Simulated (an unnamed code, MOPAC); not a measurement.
Molecule: HOF2, net charge 1, singlet state. SMILES: F[OH+]F

Atoms: F1, O2, F3, H4. Bonds: F1-O2, O2-F3, O2-H4.

Bond lengths (Å) and angles (degrees) optimised at PM3 with MOPAC; PM6 with MOPAC; PM7 with MOPAC; HF/3-21G with the unnamed code; B3LYP/LANL2DZ with the unnamed code; B3LYP/6-31G* with the unnamed code, each started from the B3LYP-D3(BJ)/def2-TZVP structure (unnamed code) of the last column. A row stands for all coordinates that are equal there. 6-31G* holds six Cartesian d functions. No wavenumbers were computed at B3LYP/LANL2DZ, so these may be saddle points.

| coordinate | PM3 | PM6 | PM7 | HF/3-21G | B3LYP/LANL2DZ | B3LYP/6-31G* | B3LYP-D3(BJ)/def2-TZVP |
|---|---|---|---|---|---|---|---|
| F1-O2 | 1.430 | 1.472 | 1.467 | 1.436 | 1.461 | 1.400 | 1.389 |
| O2-H4 | 0.971 | 1.074 | 1.080 | 1.013 | 1.033 | 1.018 | 1.017 |
| F1-O2-F3 | 99.8 | 96.2 | 98.0 | 106.1 | 107.1 | 106.9 | 107.2 |
| F1-O2-H4 | 97.8 | 99.4 | 101.9 | 108.0 | 104.4 | 102.2 | 102.9 |

Mean signed difference of all 3 bond lengths from B3LYP-D3(BJ)/def2-TZVP: PM3 0.012 Å, PM6 0.074 Å, PM7 0.073 Å, HF/3-21G 0.030 Å, B3LYP/LANL2DZ 0.053 Å, B3LYP/6-31G* 0.008 Å.
